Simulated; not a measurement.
Input:

Input:
```yaml
crystal:
  periodic: [false, false, false]
  atoms:
    - {symbol: C, position_ang: [1.59577276, 0.60735249, -0.00303790]}
    - {symbol: C, position_ang: [0.14939776, 0.86597711, 0.00265968]}
    - {symbol: S, position_ang: [-0.77340361, -0.76710447, -0.00024781]}
    - {symbol: H, position_ang: [-2.01153521, -0.23982881, 0.00574246]}
    - {symbol: H, position_ang: [-0.16070442, 1.40486001, 0.89644844]}
    - {symbol: H, position_ang: [-0.16656328, 1.41134253, -0.88512502]}
    - {symbol: H, position_ang: [2.12416867, 0.42528553, 0.92200877]}
    - {symbol: H, position_ang: [2.11806883, 0.43203467, -0.93284027]}
basis:
  gaussian:
    orbitals: def2-TZVP
hamiltonian:
  xc: b3lyp
  dispersion: d3bj
magnetization: {spin_polarized: true, initial_magnetization: 1}
phonons: {temperatures: {t_min: 298.15, t_max: 298.15, t_step: 100}}
```

Which total energy does the run end on?

-477.41778 Eh (B3LYP-D3(BJ)/def2-TZVP). The basis has 129 functions.

It need not be the lowest isomer of its formula.
